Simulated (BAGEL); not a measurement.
# One shape, several levels: doublet CH6BS

Aim: a comparison of 4 runs (UHF/STO-3G, UHF/3-21G, ROHF/6-31G*, ROHF/cc-pVDZ) of doublet CH6BS. 

The calculation is run with BAGEL 1.2.2.

2 further runs of the same task are left out: 2 set aside as unsound or not needed.

## 1. The structure to begin with

CH6BS: 9 atoms, total charge 0, spin state doublet. SMILES of the parent species: `[BH3-]SC`. Geometry: relaxed at GFN2-xTB. That shape belongs to the parent species and isn't relaxed for this state.

Bond lengths: B1–S2 1.952 Å, S2–C3 1.818 Å, B1–H4 1.211 Å, B1–H5 1.203 Å, B1–H6 1.212 Å, C3–H7 1.089 Å, C3–H8 1.090 Å, C3–H9 1.088 Å. Some angles: B1–S2–C3 97.7°, S2–B1–H4 106.9°, S2–B1–H5 106.8°, S2–B1–H6 107.0°, S2–C3–H7 109.2°, S2–C3–H8 109.3°, S2–C3–H9 109.0°, H4–B1–H5 112.0°, H4–B1–H6 111.7°, H5–B1–H6 112.0°.

## 2. The energy at UHF/STO-3G (density fitting with qzvpp-jkfit) (run 1)

File calc.json:

```json
{ "bagel": [

{
  "title": "molecule",
  "basis": "sto-3g",
  "df_basis": "qzvpp-jkfit",
  "angstrom": true,
  "geometry": [
    { "atom": "B", "xyz": [   -0.618650,    0.654210,   -1.106450 ] },
    { "atom": "S", "xyz": [    1.109260,    0.563060,   -0.203960 ] },
    { "atom": "C", "xyz": [    0.645970,   -0.629560,    1.087830 ] },
    { "atom": "H", "xyz": [   -0.878720,   -0.466720,   -1.485030 ] },
    { "atom": "H", "xyz": [   -0.491280,    1.422310,   -2.023830 ] },
    { "atom": "H", "xyz": [   -1.423490,    1.049130,   -0.291080 ] },
    { "atom": "H", "xyz": [   -0.177570,   -0.222320,    1.673300 ] },
    { "atom": "H", "xyz": [    0.327520,   -1.560850,    0.620290 ] },
    { "atom": "H", "xyz": [    1.506950,   -0.809250,    1.728930 ] }
  ]
},
{
  "title": "uhf",
  "nopen": 1
},
{
  "title": "print",
  "file": "orbitals.molden",
  "orbitals": true
}

]}
```

On the command line:

```console
$ BAGEL_NUM_THREADS=1 BAGEL calc.json > calc.out
```

Output:

```text
* using 1 threads per process

  ===============================================================
  ===============================================================

  *** Geometry ***

  { "atom" : "B", "xyz" : [     -1.169079,      1.236278,     -2.090887 ] },
  { "atom" : "S", "xyz" : [      2.096198,      1.064029,     -0.385429 ] },
  { "atom" : "C", "xyz" : [      1.220706,     -1.189696,      2.055701 ] },
  { "atom" : "H", "xyz" : [     -1.660540,     -0.881973,     -2.806300 ] },
  { "atom" : "H", "xyz" : [     -0.928385,      2.687776,     -3.824484 ] },
  { "atom" : "H", "xyz" : [     -2.690006,      1.982568,     -0.550061 ] },
  { "atom" : "H", "xyz" : [     -0.335559,     -0.420124,      3.162079 ] },
  { "atom" : "H", "xyz" : [      0.618923,     -2.949579,      1.172178 ] },
  { "atom" : "H", "xyz" : [      2.847723,     -1.529261,      3.267204 ] },

  Number of auxiliary basis functions:      386

  Since a DF basis is specified, we compute 2- and 3-index integrals:
    o Being stored without compression. Storage requirement is 0.002 GB

  Number of basis functions:       25
  Number of electrons      :       33

    * METHOD: MOLECULE                             0.24

  *** Open-shell HF ***

  === Nuclear Repulsion ===
    99.4017758891

      * DIIS with orbital gradients will be used.

  === UHF iteration (sto-3g) ===
      0       -458.37115298          0.02390168           0.03
      1       -458.41443933          0.00729466           0.02
      2       -458.41889456          0.00240037           0.02
      3       -458.41962846          0.00094556           0.02
      4       -458.41983018          0.00021674           0.03
      5       -458.41987130          0.00003092           0.03
      6       -458.41987902          0.00000798           0.03
      7       -458.41988243          0.00000316           0.03
      8       -458.41988407          0.00000152           0.03
      9       -458.41988494          0.00000058           0.03
     10       -458.41988506          0.00000029           0.03
     11       -458.41988507          0.00000017           0.03
     12       -458.41988507          0.00000006           0.03
     13       -458.41988507          0.00000003           0.03
     14       -458.41988507          0.00000002           0.03
     15       -458.41988507          0.00000001           0.03
     16       -458.41988507          0.00000001           0.03
    * SCF iteration converged.

    * S^2 (UHF) is 0.7578

    * Permanent dipole moment:
           (   -1.380474,     0.511692,    -1.273889) a.u.

    * METHOD: UHF                                  0.65

    * METHOD: PRINT                                0.00

  ===============================================================
```

It took 1.5 s on 1 thread of Intel Xeon at 2.50GHz (Skylake/Cascade Lake), shared host.

## 3. A single-point energy at UHF/3-21G (density fitting with qzvpp-jkfit) (run 2)

File calc.json:

```json
{ "bagel": [

{
  "title": "molecule",
  "basis": "3-21g",
  "df_basis": "qzvpp-jkfit",
  "angstrom": "true",
  "geometry": [
    { "atom": "B", "xyz": [      -0.618650,       0.654210,      -1.106450 ] },
    { "atom": "S", "xyz": [       1.109260,       0.563060,      -0.203960 ] },
    { "atom": "C", "xyz": [       0.645970,      -0.629560,       1.087830 ] },
    { "atom": "H", "xyz": [      -0.878720,      -0.466720,      -1.485030 ] },
    { "atom": "H", "xyz": [      -0.491280,       1.422310,      -2.023830 ] },
    { "atom": "H", "xyz": [      -1.423490,       1.049130,      -0.291080 ] },
    { "atom": "H", "xyz": [      -0.177570,      -0.222320,       1.673300 ] },
    { "atom": "H", "xyz": [       0.327520,      -1.560850,       0.620290 ] },
    { "atom": "H", "xyz": [       1.506950,      -0.809250,       1.728930 ] }
  ]
},

{
  "title": "uhf",
  "nopen": 1
},

{
  "title": "print",
  "file": "orbitals.molden",
  "orbitals": "true"
}

]}
```

On the command line:

```console
$ BAGEL_NUM_THREADS=1 BAGEL calc.json > calc.out
```

Output:

```text
* using 1 threads per process

  ===============================================================
  ===============================================================

  *** Geometry ***

  { "atom" : "B", "xyz" : [     -1.169079,      1.236278,     -2.090887 ] },
  { "atom" : "S", "xyz" : [      2.096198,      1.064029,     -0.385429 ] },
  { "atom" : "C", "xyz" : [      1.220706,     -1.189696,      2.055701 ] },
  { "atom" : "H", "xyz" : [     -1.660540,     -0.881973,     -2.806300 ] },
  { "atom" : "H", "xyz" : [     -0.928385,      2.687776,     -3.824484 ] },
  { "atom" : "H", "xyz" : [     -2.690006,      1.982568,     -0.550061 ] },
  { "atom" : "H", "xyz" : [     -0.335559,     -0.420124,      3.162079 ] },
  { "atom" : "H", "xyz" : [      0.618923,     -2.949579,      1.172178 ] },
  { "atom" : "H", "xyz" : [      2.847723,     -1.529261,      3.267204 ] },

  Number of auxiliary basis functions:      386

  Since a DF basis is specified, we compute 2- and 3-index integrals:
    o Being stored without compression. Storage requirement is 0.006 GB

  Number of basis functions:       43
  Number of electrons      :       33

    * METHOD: MOLECULE                             0.24

  *** Open-shell HF ***

  === Nuclear Repulsion ===
    99.4017758891

      * DIIS with orbital gradients will be used.

  === UHF iteration (3-21g) ===
      0       -461.12136640          0.02819276           0.07
      1       -461.16957417          0.00743446           0.06
      2       -461.17595829          0.00328621           0.05
      3       -461.17761389          0.00158463           0.05
      4       -461.17827987          0.00059355           0.05
      5       -461.17842889          0.00020755           0.07
      6       -461.17844998          0.00005177           0.06
      7       -461.17845452          0.00001926           0.06
      8       -461.17845649          0.00000418           0.06
      9       -461.17845687          0.00000163           0.08
     10       -461.17845699          0.00000089           0.09
     11       -461.17845704          0.00000040           0.05
     12       -461.17845705          0.00000018           0.07
     13       -461.17845706          0.00000012           0.06
     14       -461.17845706          0.00000009           0.07
     15       -461.17845706          0.00000005           0.07
     16       -461.17845706          0.00000003           0.07
     17       -461.17845706          0.00000002           0.07
     18       -461.17845706          0.00000001           0.07
     19       -461.17845706          0.00000000           0.07
    * SCF iteration converged.

    * S^2 (UHF) is 0.7581

    * Permanent dipole moment:
           (   -0.899577,     0.670381,    -1.254468) a.u.

    * METHOD: UHF                                  1.45

    * METHOD: PRINT                                0.00

  ===============================================================
```

It took 2.1 s on 1 thread of Intel Xeon at 2.50GHz (Skylake/Cascade Lake), shared host.

Run 3 isn't shown in full; the table further down has it.

## 4. A single-point energy at ROHF/cc-pVDZ (density fitting with qzvpp-jkfit) (run 4)

File input.json:

```json
{ "bagel" : [

{
  "title" : "molecule",
  "basis" : "cc-pvdz.json",
  "df_basis" : "qzvpp-jkfit",
  "angstrom" : true,
  "geometry" : [
    { "atom" : "B", "xyz" : [      -0.618650,       0.654210,      -1.106450 ] },
    { "atom" : "S", "xyz" : [       1.109260,       0.563060,      -0.203960 ] },
    { "atom" : "C", "xyz" : [       0.645970,      -0.629560,       1.087830 ] },
    { "atom" : "H", "xyz" : [      -0.878720,      -0.466720,      -1.485030 ] },
    { "atom" : "H", "xyz" : [      -0.491280,       1.422310,      -2.023830 ] },
    { "atom" : "H", "xyz" : [      -1.423490,       1.049130,      -0.291080 ] },
    { "atom" : "H", "xyz" : [      -0.177570,      -0.222320,       1.673300 ] },
    { "atom" : "H", "xyz" : [       0.327520,      -1.560850,       0.620290 ] },
    { "atom" : "H", "xyz" : [       1.506950,      -0.809250,       1.728930 ] }
  ]
},

{
  "title" : "rohf",
  "nopen" : 1
},

{
  "title" : "print",
  "file" : "orbitals.molden",
  "orbitals" : true
}

]}
```

The basis set cc-pVDZ is read from a file made from the Basis Set Exchange's data (not shown).

On the command line:

```console
$ BAGEL_NUM_THREADS=1 BAGEL input.json > input.out
```

Output:

```text
* using 1 threads per process

  ===============================================================
  ===============================================================

  *** Geometry ***

  { "atom" : "B", "xyz" : [     -1.169079,      1.236278,     -2.090887 ] },
  { "atom" : "S", "xyz" : [      2.096198,      1.064029,     -0.385429 ] },
  { "atom" : "C", "xyz" : [      1.220706,     -1.189696,      2.055701 ] },
  { "atom" : "H", "xyz" : [     -1.660540,     -0.881973,     -2.806300 ] },
  { "atom" : "H", "xyz" : [     -0.928385,      2.687776,     -3.824484 ] },
  { "atom" : "H", "xyz" : [     -2.690006,      1.982568,     -0.550061 ] },
  { "atom" : "H", "xyz" : [     -0.335559,     -0.420124,      3.162079 ] },
  { "atom" : "H", "xyz" : [      0.618923,     -2.949579,      1.172178 ] },
  { "atom" : "H", "xyz" : [      2.847723,     -1.529261,      3.267204 ] },

  Number of auxiliary basis functions:      386

  Since a DF basis is specified, we compute 2- and 3-index integrals:
    o Being stored without compression. Storage requirement is 0.018 GB

  Number of basis functions:       76
  Number of electrons      :       33

    * METHOD: MOLECULE                             0.37

  *** Open-shell HF ***

  === Nuclear Repulsion ===
    99.4017758891

      * DIIS with orbital gradients will be used.

  === ROHF iteration (cc-pvdz.json) ===
      0       -463.37736854          0.02975883           0.15
      1       -463.49287712          0.01152871           0.15
      2       -463.51214936          0.00528505           0.16
      3       -463.51661172          0.00153429           0.14
      4       -463.51761282          0.00050315           0.14
      5       -463.51780947          0.00024219           0.13
      6       -463.51785018          0.00003639           0.13
      7       -463.51787286          0.00001049           0.14
      8       -463.51787432          0.00000311           0.14
      9       -463.51787437          0.00000075           0.12
     10       -463.51787441          0.00000026           0.12
     11       -463.51787444          0.00000010           0.12
     12       -463.51787445          0.00000002           0.12
     13       -463.51787445          0.00000001           0.10
     14       -463.51787445          0.00000001           0.10
    * SCF iteration converged.

    * S^2 (ROHF) is 0.7500

    * Permanent dipole moment:
           (   -1.040410,     0.615336,    -1.249310) a.u.

    * METHOD: ROHF                                 2.21

    * METHOD: PRINT                                0.01

  ===============================================================
```

Run time: 3.3 s. Hardware: 1 thread of Intel Xeon at 2.50GHz (Skylake/Cascade Lake), shared host.

## 5. Overview of the runs

| run | level | energy (Eh) | dipole moment (D) | ⟨S²⟩ | wall time |
| --- | --- | --- | --- | --- | --- |
| 1 | UHF/STO-3G (density fitting with qzvpp-jkfit) | -458.419885 | 4.95 | 0.758 | 1.5 s |
| 2 | UHF/3-21G (density fitting with qzvpp-jkfit) | -461.178457 | 4.28 | 0.758 | 2.1 s |
| 3 | ROHF/6-31G* (density fitting with qzvpp-jkfit, spherical functions) | -463.491071 | 4.46 | 0.750 | 2.3 s |
| 4 | ROHF/cc-pVDZ (density fitting with qzvpp-jkfit) | -463.517874 | 4.42 | 0.750 | 3.3 s |

## 6. Results

| quantity | value |
| --- | --- |
| run 4: total energy | -463.51787 Eh |
| run 4: dipole moment | 4.42 D |
| run 4: ⟨S²⟩ | 0.750 |

The dipole moment (its size) runs from 4.28 D (UHF/3-21G) to 4.95 D (UHF/STO-3G). In run 1 the basis is minimal, so the values are rough. All runs together took 9.3 s, the longest 3.3 s.
